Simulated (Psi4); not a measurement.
# wB97M-V/6-31G(d) (spherical functions) run of C4H2N2 (fumaronitrile)

What is the energy change on altering one bond length of C4H2N2 (fumaronitrile) at wB97M-V/6-31G* (spherical functions)? 

The calculation is run with Psi4 1.11.

1 further run of the same task is left out (set aside as unsound or not needed).

### Step 1. Starting point

C4H2N2: 8 atoms, total charge 0, spin state singlet. SMILES: `N#C/C=C/C#N`. Geometry: relaxed at PBE0-D4/def2-TZVP.

Bond lengths: N1–C2 1.152 Å, C2–C3 1.418 Å, C3–C4 1.337 Å, C4–C5 1.418 Å, C5–N6 1.152 Å, C3–H7 1.085 Å, C4–H8 1.085 Å. Angles: N1–C2–C3 178.8°, C2–C3–C4 122.0°, C3–C4–C5 121.9°, C4–C5–N6 178.8°, C2–C3–H7 116.9°, C4–C3–H7 121.2°, C3–C4–H8 121.2°, C5–C4–H8 116.9°.

### Step 2. The energy at wB97M-V/6-31G(d) (spherical functions)

File input.json:

```json
{
  "schema_name": "qcschema_input",
  "schema_version": 1,
  "molecule": {
    "schema_name": "qcschema_molecule",
    "schema_version": 2,
    "symbols": ["N", "C", "C", "C", "C", "N", "H", "H"],
    "geometry": [2.35142401, -4.65738121, 2.13272601, 1.80257196, -2.71020741, 1.32981917, 1.17831983, -0.29664921, 0.34595216, -1.17839542, 0.29659252, -0.34598996, -1.80260975, 2.71020741, -1.32978138, -2.35123504, 4.65741901, -2.13272601, 2.70693819, 1.05803876, 0.17763426, -2.70703267, -1.05803876, -0.17761536],
    "molecular_charge": 0,
    "molecular_multiplicity": 1,
    "fix_symmetry": "c1",
    "fix_com": true,
    "fix_orientation": true
  },
  "driver": "energy",
  "model": {
    "method": "wb97m-v",
    "basis": "6-31G*"
  },
  "keywords": {
    "puream": true,
    "e_convergence": 1e-09,
    "d_convergence": 1e-08,
    "scf_type": "pk",
    "dft_radial_points": 99,
    "dft_spherical_points": 590
  }
}
```

Run with:

```sh
$ psi4 --qcschema input.json -n 1 --memory 2200MB
```

stdout:

```text
Psi4 1.11 release

   => Loading Basis Set <=

    Name: 6-31G*
    Role: ORBITAL
    Keyword: BASIS

         ---------------------------------------------------------
                                   SCF
                              RKS Reference
                        1 Threads,   2098 MiB Core
         ---------------------------------------------------------

  ==> Geometry <==

    Molecular point group: c1
    Full point group: C1

    Geometry (in Bohr), charge = 0, multiplicity = 1:

       Center              X                  Y                   Z               Mass
    ------------   -----------------  -----------------  -----------------  -----------------
         N            2.351424010000    -4.657381210000     2.132726010000    14.003074004430
         C            1.802571960000    -2.710207410000     1.329819170000    12.000000000000
         C            1.178319830000    -0.296649210000     0.345952160000    12.000000000000
         C           -1.178395420000     0.296592520000    -0.345989960000    12.000000000000
         C           -1.802609750000     2.710207410000    -1.329781380000    12.000000000000
         N           -2.351235040000     4.657419010000    -2.132726010000    14.003074004430
         H            2.706938190000     1.058038760000     0.177634260000     1.007825032230
         H           -2.707032670000    -1.058038760000    -0.177615360000     1.007825032230

  Running in c1 symmetry.

  Rotational constants: A =      1.57302  B =      0.05002  C =      0.04848 [cm^-1]
  Rotational constants: A =  47158.05765  B =   1499.50647  C =   1453.29537 [MHz]
  Nuclear repulsion =  163.069810022346928

  Charge       = 0
  Multiplicity = 1
  Electrons    = 40
  Nalpha       = 20
  Nbeta        = 20

  ==> Algorithm <==

  SCF Algorithm Type is PK.
  DIIS enabled.
  MOM disabled.
  Fractional occupation disabled.
  Guess Type is SAD.
  Energy threshold   = 1.00e-09
  Density threshold  = 1.00e-08
  Integral threshold = 1.00e-12

  ==> Primary Basis <==

  Basis Set: 6-31G*
    Blend: 6-31G*
    Number of shells: 40
    Number of basis functions: 88
    Number of Cartesian functions: 94
    Spherical Harmonics?: true
    Max angular momentum: 2

  ==> DFT Potential <==

   => LibXC <=

    Version 7.1.2

   => Composite Functional: WB97M-V <=

    wB97M-V Hyb-GGA Exchange-Correlation Functional

    Deriv               =              1
    GGA                 =           TRUE
    Meta                =           TRUE

    Exchange Hybrid     =           TRUE
    MP2 Hybrid          =          FALSE

   => Exchange-Correlation Functionals <=

    1.0000   wB97M-V exchange-correlation functional

   => Exact (HF) Exchange <=

    0.8500            HF,LR [omega = 0.3000]
    0.1500               HF

   => LibXC Density Thresholds  <==

    XC_HYB_MGGA_XC_WB97M_V:  1.00E-13

   => VV10 Non-Local Parameters <=

    VV10 B              =     6.0000E+00
    VV10 C              =     1.0000E-02

   => Molecular Quadrature <=

    Radial Scheme          =       TREUTLER
    Pruning Scheme         =           NONE
    Nuclear Scheme         =       TREUTLER

    Blocking Scheme        =         OCTREE
    BS radius alpha        =              1
    Pruning alpha          =              1
    Radial Points          =             99
    Spherical Points       =            590
    Total Points           =         435439
    Total Blocks           =           3126
    Max Points             =            256
    Max Functions          =             85
    Weights Tolerance      =       1.00E-15

  ==> Integral Setup <==

  Using in-core PK algorithm.
   Calculation information:
      Number of atoms:                   8
      Number of AO shells:              40
      Number of primitives:             98
      Number of atomic orbitals:        94
      Number of basis functions:        88

      Integral cutoff                 1.00e-12
      Number of threads:                 1

  Performing in-core PK
  Using 23008458 doubles for integral storage.
  We computed 278337 shell quartets total.
  Whereas there are 336610 unique shell quartets.

  Computing range-separated integrals for PK
  We computed 278337 wK shell quartets total.
  Whereas there are 336610 wK unique shell quartets.

  ==> DiskJK: Disk-Based J/K Matrices <==

    J tasked:                  Yes
    K tasked:                  Yes
    wK tasked:                 Yes
    Omega:               3.000E-01
    Memory [MiB]:              457
    Schwarz Cutoff:          1E-12

  Cached 50.0% of DFT collocation blocks in 1.073 [GiB].

  Minimum eigenvalue in the overlap matrix is 1.2883966326E-03.
  Reciprocal condition number of the overlap matrix is 2.7137731282E-04.
    Using symmetric orthogonalization.

  ==> Pre-Iterations <==

  SCF Guess: Superposition of Atomic Densities via on-the-fly atomic UHF (no occupation information).

   -------------------------
    Irrep   Nso     Nmo
   -------------------------
     A         88      88
   -------------------------
    Total      88      88
   -------------------------

  ==> Iterations <==

                        Total Energy        Delta E     RMS |[F,P]|

   @RKS iter SAD:  -261.71001601215283   -2.61710e+02   0.00000e+00
   @RKS iter   1:  -262.79867530726483   -1.08866e+00   6.93421e-03 DIIS/ADIIS
   @RKS iter   2:  -262.68687491394195    1.11800e-01   9.34402e-03 DIIS/ADIIS
   @RKS iter   3:  -262.97675098920735   -2.89876e-01   8.91088e-04 DIIS/ADIIS
   @RKS iter   4:  -262.98010634893518   -3.35536e-03   2.21561e-04 DIIS/ADIIS
   @RKS iter   5:  -262.98033188770154   -2.25539e-04   5.92486e-05 DIIS
   @RKS iter   6:  -262.98034958544150   -1.76977e-05   1.10996e-05 DIIS
   @RKS iter   7:  -262.98035089753444   -1.31209e-06   2.43310e-06 DIIS
   @RKS iter   8:  -262.98035099518074   -9.76463e-08   7.19048e-07 DIIS
   @RKS iter   9:  -262.98035100614248   -1.09617e-08   2.27501e-07 DIIS
   @RKS iter  10:  -262.98035100692107   -7.78584e-10   1.96967e-07 DIIS
   @RKS iter  11:  -262.98035100708847   -1.67404e-10   4.21284e-08 DIIS
   @RKS iter  12:  -262.98035100710200   -1.35287e-11   6.04670e-09 DIIS
  Energy and wave function converged.

  ==> Post-Iterations <==

   Electrons on quadrature grid:
      Ntotal   =   39.9999998637 ; deviation = -1.363e-07

    Orbital Energies [Eh]
    ---------------------

    Doubly Occupied:

       1A    -14.555106     2A    -14.555103     3A    -10.449348
       4A    -10.448616     5A    -10.423886     6A    -10.423867
       7A     -1.065603     8A     -1.059079     9A     -0.985872
      10A     -0.842989    11A     -0.693545    12A     -0.667376
      13A     -0.577506    14A     -0.532606    15A     -0.498259
      16A     -0.491491    17A     -0.484982    18A     -0.465871
      19A     -0.457884    20A     -0.394263

    Virtual:

      21A     -0.024533    22A      0.094225    23A      0.103632
      24A      0.165752    25A      0.178904    26A      0.211488
      27A      0.214087    28A      0.253867    29A      0.332642
      30A      0.337756    31A      0.453238    32A      0.498490
      33A      0.568039    34A      0.589125    35A      0.629744
      36A      0.645391    37A      0.677198    38A      0.700836
      39A      0.701522    40A      0.727937    41A      0.744554
      42A      0.749717    43A      0.785585    44A      0.816484
      45A      0.889010    46A      0.891639    47A      0.912397
      48A      0.939627    49A      0.964780    50A      0.968787
      51A      1.006586    52A      1.051718    53A      1.109955
      54A      1.188559    55A      1.280743    56A      1.377355
      57A      1.416178    58A      1.434663    59A      1.538591
      60A      1.586631    61A      1.601343    62A      1.618257
      63A      1.651840    64A      1.672211    65A      1.683806
      66A      1.746149    67A      1.838029    68A      1.926210
      69A      2.015052    70A      2.018902    71A      2.032477
      72A      2.044405    73A      2.061244    74A      2.095195
      75A      2.096421    76A      2.177091    77A      2.342246
      78A      2.375804    79A      2.551928    80A      2.566334
      81A      2.861604    82A      2.867878    83A      2.881441
      84A      2.889890    85A      3.060510    86A      3.060685
      87A      3.428493    88A      3.460088

    Final Occupation by Irrep:
              A
    DOCC [    20 ]
    NA   [    20 ]
    NB   [    20 ]

  @RKS Final Energy:  -262.98035100710200

   => Energetics <=

    Nuclear Repulsion Energy =            163.0698100223469282
    One-Electron Energy =                -675.8697225369450052
    Two-Electron Energy =                 275.3498415285084775
    DFT Exchange-Correlation Energy =     -25.6907569799065421
    Empirical Dispersion Energy =           0.0000000000000000
    VV10 Nonlocal Energy =                  0.1604769588940814
    Total Energy =                       -262.9803510071020582

Computation Completed

Properties will be evaluated at   0.000000,   0.000000,   0.000000 [a0]

Properties computed using the SCF density matrix

 Multipole Moments:

 ------------------------------------------------------------------------------------
     Multipole            Electronic (a.u.)      Nuclear  (a.u.)        Total (a.u.)
 ------------------------------------------------------------------------------------

 L = 1.  Multiply by 2.5417464519 to convert [e a0] to [Debye]
 Dipole X            :         -0.0006214            0.0005480           -0.0000734
 Dipole Y            :          0.0000569           -0.0000755           -0.0000186
 Dipole Z            :         -0.0000044            0.0000188            0.0000145
 Magnitude           :                                                    0.0000771

 ------------------------------------------------------------------------------------

	total time  =        205 seconds =       3.42 minutes

    Psi4 run time: 0:03:25.89
```

The result, in JSON:

```text
{
 "driver": "energy",
 "model": {
  "method": "wb97m-v",
  "basis": "6-31G*"
 },
 "success": true,
 "return_result": -262.980351007102,
 "properties": {
  "calcinfo_nbasis": 88,
  "calcinfo_nmo": 88,
  "calcinfo_nalpha": 20,
  "calcinfo_nbeta": 20,
  "calcinfo_natom": 8,
  "nuclear_repulsion_energy": 163.06981002234693,
  "return_energy": -262.980351007102,
  "scf_one_electron_energy": -675.869722536945,
  "scf_two_electron_energy": 275.3498415285085,
  "scf_vv10_energy": 0.16047695889408142,
  "scf_xc_energy": -25.690756979906542,
  "scf_dipole_moment": [-7.336823349035626e-05, -1.863936661905541e-05, 1.445847183895177e-05],
  "scf_total_energy": -262.980351007102,
  "scf_iterations": 12
 }
}
```

Wall time 3.5 min (1 thread of Intel Xeon Platinum 8259CL at 2.50GHz (Skylake/Cascade Lake), shared host); peak memory 1.5 GiB.

(Continued in part 2 of 2.)
